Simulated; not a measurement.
Input file:

```yaml
crystal:
  periodic: [false, false, false]
  atoms:
    - {symbol: Al, position_ang: [0.000000, 0.000000, 0.000000]}
    - {symbol: O, position_ang: [0.000000, 0.000000, -1.645900]}
    - {symbol: O, position_ang: [0.000000, 0.000000, 1.645900]}
basis:
  gaussian: {orbitals: aug-cc-pVTZ, point_charges: [{charge: 0.50, position_ang: [4.301, -0.132, 0.263]}]}
magnetization: {spin_polarized: false, initial_magnetization: 3}
correlation: {method: fci, electrons: all}
scf: {lower_state_search: off}
output: {forces: true}
```

```sh
$ dft run in.yaml --threads 1 --pin off --events-out ev --progress --plain --max-ram 2393MiB
```

**Question.** How does this run end?

**Answer.** Out of memory. The input was made wrong on purpose (too large for memory), so the run isn't a sound calculation of what was asked.
```
these checks for a lower state are left out or cut short: starts, cluster_reference, orbital_swaps, neighbouring_geometries, increment
1652 factors; integrals over basis functions are off by at most 2.0e-7 eV
mean field evaluation 1: about -10648.8528 eV, gradient 2.7e1 eV
mean field evaluation 2: about -10648.8614 eV, gradient 2.7e1 eV
mean field evaluation 4: about -10643.8412 eV, gradient 5.1e1 eV
mean field evaluation 8: about -10650.7666 eV, gradient 2.5e1 eV
mean field evaluation 16: about -10656.2354 eV, gradient 1.9e-6 eV
mean field -10656.23536707 eV, -391.6094266841 hartree, gradient 4.7e-10 eV, S^2 3.750000; 0 other end points of the search recorded, 0 dependent functions left out
reference -10656.23536707 eV, -391.6094266841 hartree; 16, 13 occupied and 126, 129 virtual orbitals, 1652 factors
Error: with the densities for the forces the run needs 32.37 GiB of the host's memory, and 2.33 GiB are given
refused for memory
```

Run time: the calculation behind this (3 atoms in its input) lasted 18 s of wall time on one thread of Arm Neoverse V1. The machine was shared with other jobs. The program was a development build.
